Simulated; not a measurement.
`CC1=NC1C` + `NCF` → `CNCF` + `CC1=NC1`  (substitution at a C–C bond)

Program: an electronic-structure code. Geometries: PBE0-D4/def2-TZVP. ΔE: electronic, gas phase. CCSD(T)/CBS adds triple-zeta CCSD(T) − MP2 to the extrapolated MP2 energy (def2 sets, frozen cores). DFT in def2-TZVPP. One conformer a species, not always the lowest.

| level | ΔE (kcal/mol) |
| --- | --- |
| PBE0-D4 | 10.2 |
| MP2/def2-QZVPP | 10.9 |

**Question.** What does CCSD(T)/CBS give? (Best estimate.)

**Answer.** The program gave: +10.2 kcal/mol. The listed levels differ from it by 0.0, 0.7 kcal/mol.

Largest T1 diagnostic among the species: 0.011.

In def2-TZVPP, CCSD(T) changes the Hartree–Fock value by +0.8 kcal/mol (the triples alone add +0.1 kcal/mol) and MP2 changes it by +1.7 kcal/mol.

CCSD(T)/CBS has its own doubt, a few kJ/mol and more with outer-core shells, so smaller differences from it don't rank the levels.

Wall times of runs on species here: PBE0-D4/def2-TZVP vibrational analysis (3 runs), 32 s to 1.8 min each. They ran on 2 threads of various AMD EPYC and Arm Neoverse processors. Shared hosts; development build.
